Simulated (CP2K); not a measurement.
# C3H7F (2-fluoropropane): SVWN5/cc-pVDZ

Wanted: the energy of C3H7F (2-fluoropropane). 

Program for the calculation: CP2K 2026.2.

## 1. The system as given

C3H7F has 11 atoms, charge 0, and is taken as a singlet. SMILES: `CC(C)F`. The start is not the relaxed shape.

Bond lengths: C1–C2 1.508 Å, C2–C3 1.508 Å, C2–F4 1.396 Å, C1–H5 1.091 Å, C1–H6 1.092 Å, C1–H7 1.256 Å, C2–H8 1.096 Å, C3–H9 1.092 Å, C3–H10 1.091 Å, C3–H11 1.092 Å. Some angles: C1–C2–C3 113.9°, C1–C2–F4 108.3°, C3–C2–F4 108.3°, C1–C2–H8 110.1°, C3–C2–H8 110.1°, F4–C2–H8 105.9°, C2–C1–H5 110.6°, C2–C1–H6 110.3°, C2–C1–H7 110.4°, C2–C3–H9 110.4°.

## 2. The energy at SVWN5/cc-pVDZ

File job.inp:

```
&GLOBAL
 PROJECT_NAME job
 RUN_TYPE ENERGY
 PRINT_LEVEL MEDIUM
&END GLOBAL
&FORCE_EVAL
 METHOD QUICKSTEP
 &DFT
  BASIS_SET_FILE_NAME ./cc_pvdz.basis
  POTENTIAL_FILE_NAME POTENTIAL
  ! Quickstep
  &QS
   METHOD GAPW
   EPS_DEFAULT 1.0E-10
  &END QS
  &MGRID
   CUTOFF 280
   REL_CUTOFF 50
   NGRIDS 4
  &END MGRID
  ! cluster boundary conditions
  &POISSON
   PERIODIC NONE
   POISSON_SOLVER MULTIPOLE
  &END POISSON
  ! SCF settings
  &SCF
   SCF_GUESS ATOMIC
   EPS_SCF 1.0E-07
   MAX_SCF 40
   &OT
    MINIMIZER CG
    PRECONDITIONER FULL_SINGLE_INVERSE
   &END OT
   &OUTER_SCF
    EPS_SCF 1.0E-07
    MAX_SCF 10
   &END OUTER_SCF
  &END SCF
  &XC
   &XC_FUNCTIONAL
    &LDA_X
    &END LDA_X
    &LDA_C_VWN
    &END LDA_C_VWN
   &END XC_FUNCTIONAL
  &END XC
  &PRINT
   &MOMENTS
    PERIODIC F
    REFERENCE COM
    MAX_MOMENT 1
   &END MOMENTS
   &MO_CUBES
    NLUMO 3
    NHOMO -1
    WRITE_CUBE F
   &END MO_CUBES
   &LOWDIN ON
   &END LOWDIN
   &HIRSHFELD OFF
   &END HIRSHFELD
  &END PRINT
 &END DFT
 ! structure
 &SUBSYS
  &CELL
   ABC 10 10.6 10.1
   PERIODIC NONE
  &END CELL
  &COORD
   UNIT bohr
   C     -0.7102611     1.9752929    -1.1716982
   C     -1.1734330    -0.5790499     0.0031445
   C      0.9166041    -1.4475680     1.7341336
   F     -1.4276012    -2.3474556    -1.9377932
   H     -2.2360260     2.4634092    -2.4699401
   H     -0.6084049     3.4284923     0.2909498
   H      1.3373592     1.9726851    -2.3734960
   H     -2.9819009    -0.5801837     1.0141480
   H      2.7158123    -1.4900868     0.7225632
   H      0.5214624    -3.3382390     2.4558200
   H      1.0987737    -0.1614204     3.3387001
  &END COORD
  &TOPOLOGY
   &CENTER_COORDINATES
   &END CENTER_COORDINATES
  &END TOPOLOGY
  &KIND C
   BASIS_SET cc-pVDZ
   POTENTIAL ALL
   LEBEDEV_GRID 194
   RADIAL_GRID 100
  &END KIND
  &KIND F
   BASIS_SET cc-pVDZ
   POTENTIAL ALL
   LEBEDEV_GRID 194
   RADIAL_GRID 100
  &END KIND
  &KIND H
   BASIS_SET cc-pVDZ
   POTENTIAL ALL
   LEBEDEV_GRID 194
   RADIAL_GRID 100
  &END KIND
 &END SUBSYS
&END FORCE_EVAL
```

Run with:

```
$ OMP_NUM_THREADS=1 cp2k.psmp -i job.inp > job.out 2>&1
```

What it wrote:

```text
CP2K| version string:                                       CP2K version 2026.2
 CP2K| Input file name                                                   job.inp

 GLOBAL| Basis set file name                                     ./cc_pvdz.basis
 GLOBAL| Potential file name                                           POTENTIAL
 GLOBAL| Coordinate file name                                      __STD_INPUT__
 GLOBAL| Method name                                                        CP2K
 GLOBAL| Project name                                                        job
 GLOBAL| Run type                                                         ENERGY
 GLOBAL| FFT library                                                       FFTW3
 GLOBAL| Diagonalization library                                       ScaLAPACK
 GLOBAL| Global print level                                               MEDIUM
 GLOBAL| Total number of message passing processes                             1
 GLOBAL| Number of threads for this process                                    1
 GLOBAL| CPU model name                                                  UNKNOWN

[... 257 lines left out ...]
  Decoupling Energy:                                               0.0000344190
[... 37 lines left out ...]
  Decoupling Energy:                                               0.0000739961
[... 37 lines left out ...]
  Decoupling Energy:                                               0.0001048101
[... 37 lines left out ...]
  Decoupling Energy:                                               0.0001053010
[... 37 lines left out ...]
  Decoupling Energy:                                               0.0001068369
[... 60 lines left out ...]
  Decoupling Energy:                                               0.0001068713
[... 37 lines left out ...]
  Decoupling Energy:                                               0.0001068648
[... 37 lines left out ...]
  Decoupling Energy:                                               0.0001068701
[... 37 lines left out ...]
  Decoupling Energy:                                               0.0001068703
[... 60 lines left out ...]
  Decoupling Energy:                                               0.0001068698
[... 86 lines left out ...]
 OT| Eigensolver reached convergence in 109 iterations
[... 41 lines left out ...]
 -------------------------------------------------------------------------------
```

Run time: 90 s. Hardware: 1 thread of Arm Neoverse V1, shared host; peak memory 0.57 GiB.

## 3. Outcome

Level: SVWN5/cc-pVDZ.

```
     quantity          value
 total energy  -216.59728 Eh
dipole moment         1.65 D
  HOMO energy       -7.25 eV
  LUMO energy        0.84 eV
HOMO–LUMO gap        8.09 eV
```

In words: Mulliken charges run from -0.20 on F4 to +0.08 on H7; they depend strongly on the basis.
